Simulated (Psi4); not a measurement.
# SiH2SF (SMILES F[SiH2][S]) at UVV10/6-311++G(2d,2p) (sfX2C, density fitting)

What is the energy change on altering one bond length of SiH2SF at UVV10/6-311++G(2d,2p) (sfX2C, density fitting)? 

The results are computed with Psi4 1.11.

2 further runs of the same task are left out: 1 that didn't finish, 1 set aside as unsound or not needed.

### 1 The molecule

The species is SiH2SF (5 atoms), meant as a doublet with charge 0. As SMILES, `F[SiH2][S]`. The coordinates come from a PBE0-D4/def2-TZVP relaxation.

Bond lengths: F1–Si2 1.596 Å, Si2–S3 2.099 Å, Si2–H4 1.482 Å, Si2–H5 1.482 Å. Angles: F1–Si2–S3 114.0°, F1–Si2–H4 107.4°, F1–Si2–H5 107.4°, S3–Si2–H4 107.4°, S3–Si2–H5 107.4°, H4–Si2–H5 113.3°.

### 2 A single-point energy at UVV10/6-311++G(2d,2p) (sfX2C, density fitting)

run_ase.py

```python
import numpy as np
from ase.calculators.psi4 import Psi4
from ase import Atoms

mol = Atoms(['F', 'Si', 'S', 'H', 'H'], positions=[
    [-0.324300, -0.023300, 1.585400],
    [0.086000, -0.081000, 0.044500],
    [-1.148000, 1.061300, -1.211000],
    [-0.023500, -1.493100, -0.391000],
    [1.459700, 0.462600, -0.069300],
])
calc = Psi4(atoms=mol, method='vv10', basis='6-311++G(2d,2p)', memory='1600MB', num_threads=1, charge=0, multiplicity=2, label='calc', reference='uks')
calc.psi4.set_options({'scf_type': 'df', 'relativistic': 'x2c'})
mol.calc = calc

print(f'energy: {mol.get_potential_energy():.6f} eV')
```

Command:

```
$ python run_ase.py
```

calc.dat:

```text
Relativistic analytic gradients are not implemented yet, re-routing to finite differences.

   => Loading Basis Set <=

    Name: 6-311++G(2D,2P)
    Role: ORBITAL
    Keyword: BASIS

         ---------------------------------------------------------
                                   SCF
                              UKS Reference
                        1 Threads,   1525 MiB Core
         ---------------------------------------------------------

  ==> Geometry <==

    Molecular point group: c1
    Full point group: C1

    Geometry (in Angstrom), charge = 0, multiplicity = 2:

       Center              X                  Y                   Z               Mass
    ------------   -----------------  -----------------  -----------------  -----------------
         F            0.157545303623    -0.396119468259     1.681950690212    18.998403162730
         SI           0.567845303623    -0.453819468259     0.141050690212    27.976926534650
         S           -0.666154696377     0.688480531741    -1.114449309788    31.972071174400
         H            0.458345303623    -1.865919468259    -0.294449309788     1.007825032230
         H            1.941545303623     0.089780531741     0.027250690212     1.007825032230

  Running in c1 symmetry.

  Rotational constants: A =      0.73787  B =      0.13023  C =      0.11537 [cm^-1]
  Rotational constants: A =  22120.75385  B =   3904.11699  C =   3458.70475 [MHz]
  Nuclear repulsion =  142.643701736636416

  Charge       = 0
  Multiplicity = 2
  Electrons    = 41
  Nalpha       = 21
  Nbeta        = 20

  ==> Algorithm <==

  SCF Algorithm Type is DF.
  DIIS enabled.
  MOM disabled.
  Fractional occupation disabled.
  Guess Type is SAD.
  Energy threshold   = 1.00e-06
  Density threshold  = 1.00e-06
  Integral threshold = 1.00e-12

  ==> Primary Basis <==

  Basis Set: 6-311++G(2D,2P)
    Blend: 6-311++G(2D,2P)
    Number of shells: 53
    Number of basis functions: 117
    Number of Cartesian functions: 123
    Spherical Harmonics?: true
    Max angular momentum: 2

  ==> DFT Potential <==

   => LibXC <=

    Version 7.1.2

   => Composite Functional: VV10 <=

    VV10 GGA Exchange-Correlation Functional

    Deriv               =              1
    GGA                 =           TRUE
    Meta                =          FALSE

    Exchange Hybrid     =          FALSE
    MP2 Hybrid          =          FALSE

   => Exchange Functionals <=

   => Correlation Functionals <=

    1.0000   Perdew, Burke & Ernzerhof

   => LibXC Density Thresholds  <==

    XC_GGA_XC_VV10:  1.00E-15

   => VV10 Non-Local Parameters <=

    VV10 B              =     5.9000E+00
    VV10 C              =     9.3000E-03

   => Molecular Quadrature <=

    Radial Scheme          =       TREUTLER
    Pruning Scheme         =           NONE
    Nuclear Scheme         =       TREUTLER

    Blocking Scheme        =         OCTREE
    BS radius alpha        =              1
    Pruning alpha          =              1
    Radial Points          =             75
    Spherical Points       =            302
    Total Points           =         109950
    Total Blocks           =            898
    Max Points             =            256
    Max Functions          =            111
    Weights Tolerance      =       1.00E-15

   => Loading Basis Set <=

    Name: (6-311++G(2D,2P) AUX)
    Role: JKFIT
    Keyword: DF_BASIS_SCF

   => Loading Basis Set <=

    Name: (6-311++G(2D,2P) AUX)
    Role: DECON
    Keyword: BASIS_RELATIVISTIC

  ==> Integral Setup <==

  DFHelper Memory: AOs need 0.053 GiB; user supplied 0.843 GiB.
  SCF_SUBTYPE=INCORE selected. In-core MEM_DF algorithm will be used.
  Using in-core AOs.

  ==> MemDFJK: Density-Fitted J/K Matrices <==

    J tasked:                   Yes
    K tasked:                    No
    wK tasked:                   No
    Memory [MiB]:               863
    Algorithm:                 Core
    Schwarz Cutoff:           1E-12
    Mask sparsity (%):       3.8133
    Fitting Condition:        1E-10

   => Auxiliary Basis Set <=

  Basis Set: (6-311++G(2D,2P) AUX)
    Blend: AUG-CC-PVTZ-JKFIT
    Number of shells: 142
    Number of basis functions: 488
    Number of Cartesian functions: 601
    Spherical Harmonics?: true
    Max angular momentum: 4

  Cached 100.0% of DFT collocation blocks in 0.275 [GiB].

 OEINTS: Using relativistic (X2C) overlap, kinetic, and potential integrals.
         ------------------------------------------------------------
         Spin-Free X2C Integrals at the One-Electron Level (SFX2C-1e)
         ------------------------------------------------------------

  ==> X2C Options <==

    Computational Basis: 6-311++G(2D,2P)
    X2C Basis: (6-311++G(2D,2P) AUX)
    The X2C Hamiltonian will be computed in the X2C Basis

    Comparing only 117 out of 170 elements of H_Dirac

    The 1-norm of |H_X2C - H_Dirac| is: 307.083308479724

    WARNING: The X2C and Dirac Hamiltonians have substatially different eigenvalues!
             This is probably caused by the recontraction of the basis set.

  Minimum eigenvalue in the overlap matrix is 7.3762007509E-04.
  Reciprocal condition number of the overlap matrix is 9.3967623439E-05.
    Using symmetric orthogonalization.

  ==> Pre-Iterations <==

  SCF Guess: Superposition of Atomic Densities via on-the-fly atomic UHF (no occupation information).

   -------------------------
    Irrep   Nso     Nmo
   -------------------------
     A        117     117
   -------------------------
    Total     117     117
   -------------------------

  ==> Iterations <==

                           Total Energy        Delta E     RMS |[F,P]|

   @DF-UKS iter SAD:  -790.66461139577302   -7.90665e+02   0.00000e+00
   @DF-UKS iter   1:  -790.97844591191563   -3.13835e-01   6.71976e-03 ADIIS/DIIS
   @DF-UKS iter   2:  -790.72198816287835    2.56458e-01   9.46742e-03 ADIIS/DIIS
   @DF-UKS iter   3:  -791.07238404357622   -3.50396e-01   3.45605e-03 ADIIS/DIIS
   @DF-UKS iter   4:  -791.12466220949909   -5.22782e-02   3.94490e-04 ADIIS/DIIS
   @DF-UKS iter   5:  -791.12534057976006   -6.78370e-04   2.39023e-04 ADIIS/DIIS
   @DF-UKS iter   6:  -791.12587182687287   -5.31247e-04   6.96742e-05 DIIS
   @DF-UKS iter   7:  -791.12591478950333   -4.29626e-05   2.58777e-05 DIIS
   @DF-UKS iter   8:  -791.12591855958203   -3.77008e-06   3.25577e-06 DIIS
   @DF-UKS iter   9:  -791.12591863755824   -7.79762e-08   1.23115e-06 DIIS
   @DF-UKS iter  10:  -791.12591864939054   -1.18323e-08   3.41074e-07 DIIS
  Energy and wave function converged.

  ==> Post-Iterations <==

   Electrons on quadrature grid:
      Nalpha   =   20.9999761523 ; deviation = -2.385e-05
      Nbeta    =   19.9999761327 ; deviation = -2.387e-05
      Ntotal   =   40.9999522850 ; deviation = -4.772e-05

   @Spin Contamination Metric:   3.048409868E-03
   @S^2 Expected:                7.500000000E-01
   @S^2 Observed:                7.530484099E-01
   @S   Expected:                5.000000000E-01
   @S   Observed:                5.000000000E-01

    Orbital Energies [Eh]
    ---------------------

    Alpha Occupied:

       1A    -88.398495     2A    -65.675665     3A    -24.331170
       4A     -7.750306     5A     -5.728573     6A     -5.717656
       7A     -5.711593     8A     -5.133440     9A     -3.519120
      10A     -3.517712    11A     -3.515651    12A     -1.101565
      13A     -0.678918    14A     -0.507980    15A     -0.416860
      16A     -0.407728    17A     -0.395439    18A     -0.337029
      19A     -0.315616    20A     -0.282847    21A     -0.256726

    Alpha Virtual:

      22A     -0.033921    23A     -0.020783    24A     -0.014361
      25A      0.016558    26A      0.023428    27A      0.035034
      28A      0.043372    29A      0.053170    30A      0.063678
      31A      0.067493    32A      0.083666    33A      0.086958
      34A      0.102166    35A      0.115253    36A      0.181921
      37A      0.199211    38A      0.215948    39A      0.227485
      40A      0.260377    41A      0.267632    42A      0.281116
      43A      0.289955    44A      0.292887    45A      0.304966
      46A      0.317128    47A      0.322191    48A      0.328095
      49A      0.333031    50A      0.379829    51A      0.412197
      52A      0.459576    53A      0.460897    54A      0.519414
      55A      0.539420    56A      0.590246    57A      0.631761
      58A      0.660918    59A      0.678612    60A      0.747774
      61A      0.815264    62A      0.847263    63A      0.906194
      64A      1.000906    65A      1.107421    66A      1.219682
      67A      1.236528    68A      1.246141    69A      1.298797
      70A      1.328740    71A      1.345162    72A      1.535580
      73A      1.578072    74A      1.584681    75A      1.613510
      76A      1.670774    77A      1.675574    78A      1.688547
      79A      1.800205    80A      1.852310    81A      1.963864
      82A      2.005573    83A      2.043916    84A      2.052250
      85A      2.074262    86A      2.111214    87A      2.197849
      88A      2.238872    89A      2.406126    90A      2.612353
      91A      2.766317    92A      2.830357    93A      3.715954
      94A      3.724617    95A      3.801819    96A      3.814585
      97A      3.996443    98A      4.036039    99A      5.475325
     100A      6.165065   101A      6.180367   102A      6.230048
     103A      7.517078   104A      8.893642   105A      8.895785
     106A      8.987886   107A      9.021370   108A      9.263136
     109A     11.096456   110A     11.100356   111A     11.318175
     112A     16.919527   113A     16.934561   114A     17.139542
     115A     64.830406   116A    134.053888   117A    177.438485

    Beta Occupied:

       1A    -88.394326     2A    -65.675800     3A    -24.331255
       4A     -7.746133     5A     -5.716286     6A     -5.715625
       7A     -5.709561     8A     -5.133613     9A     -3.519339
      10A     -3.517953    11A     -3.515810    12A     -1.101728
      13A     -0.651281    14A     -0.503414    15A     -0.414924
      16A     -0.405805    17A     -0.393546    18A     -0.327023
      19A     -0.306817    20A     -0.245632

    Beta Virtual:

      21A     -0.224935    22A     -0.032904    23A     -0.016353
      24A     -0.010511    25A      0.021329    26A      0.026049
      27A      0.041408    28A      0.045937    29A      0.056313
      30A      0.068976    31A      0.072399    32A      0.084884
      33A      0.092865    34A      0.103664    35A      0.121834
      36A      0.185610    37A      0.206023    38A      0.220041
      39A      0.230202    40A      0.262047    41A      0.269532
      42A      0.283284    43A      0.304848    44A      0.316006
      45A      0.317381    46A      0.323504    47A      0.325049
      48A      0.352658    49A      0.353558    50A      0.385712
      51A      0.418512    52A      0.462835    53A      0.487790
      54A      0.528585    55A      0.542433    56A      0.596778
      57A      0.641254    58A      0.667274    59A      0.681534
      60A      0.753536    61A      0.821787    62A      0.856642
      63A      0.911067    64A      1.006304    65A      1.109624
      66A      1.220931    67A      1.238360    68A      1.247561
      69A      1.299654    70A      1.329185    71A      1.345462
      72A      1.536196    73A      1.586473    74A      1.610048
      75A      1.615952    76A      1.673216    77A      1.675693
      78A      1.695081    79A      1.804446    80A      1.853819
      81A      1.968388    82A      2.008225    83A      2.058101
      84A      2.072012    85A      2.073991    86A      2.119525
      87A      2.210602    88A      2.238249    89A      2.411231
      90A      2.620183    91A      2.774541    92A      2.830409
      93A      3.726305    94A      3.734625    95A      3.811862
      96A      3.824593    97A      4.005663    98A      4.045430
      99A      5.474994   100A      6.164963   101A      6.180341
     102A      6.229902   103A      7.531840   104A      8.893430
     105A      8.895621   106A      8.987582   107A      9.021225
     108A      9.262859   109A     11.096272   110A     11.100233
     111A     11.317843   112A     16.939085   113A     16.943434
     114A     17.143960   115A     64.830331   116A    134.053758
     117A    177.441768

    Final Occupation by Irrep:
              A
    DOCC [    20 ]
    SOCC [     1 ]
    NA   [    21 ]
    NB   [    20 ]

  @DF-UKS Final Energy:  -791.12591864939054

   => Energetics <=

    Nuclear Repulsion Energy =            142.6437017366364159
    One-Electron Energy =               -1378.2259259878569537
    Two-Electron Energy =                 503.2227545514011240
    DFT Exchange-Correlation Energy =     -58.9403789796190338
    Empirical Dispersion Energy =           0.0000000000000000
    VV10 Nonlocal Energy =                  0.1739300300480636
    Total Energy =                       -791.1259186493905418

  UHF NO Occupations:
  HONO-2 :   19  A 1.9998316
  HONO-1 :   20  A 1.9989284
  HONO-0 :   21  A 1.0000000
  LUNO+0 :   22  A 0.0010716
  LUNO+1 :   23  A 0.0001684
  LUNO+2 :   24  A 0.0001428
  LUNO+3 :   25  A 0.0001133

Computation Completed

Properties will be evaluated at   0.000000,   0.000000,   0.000000 [a0]

Properties computed using the SCF density matrix

 Multipole Moments:

 ------------------------------------------------------------------------------------
     Multipole            Electronic (a.u.)      Nuclear  (a.u.)        Total (a.u.)
 ------------------------------------------------------------------------------------

 L = 1.  Multiply by 2.5417464519 to convert [e a0] to [Debye]
 Dipole X            :         -1.7693364            2.0960038            0.3266674
 Dipole Y            :          1.0848018           -1.2831206           -0.1983188
 Dipole Z            :          1.5634287           -1.8634999           -0.3000713
 Magnitude           :                                                    0.4858855

 ------------------------------------------------------------------------------------

	total time  =         31 seconds =       0.52 minutes
```

The script printed:

```text
energy: -21527.632766 eV
```

Wall time 32 s (1 thread of Intel Xeon 6975P-C (Granite Rapids), shared host); peak memory 0.55 GiB.

(Continued in part 2 of 2.)
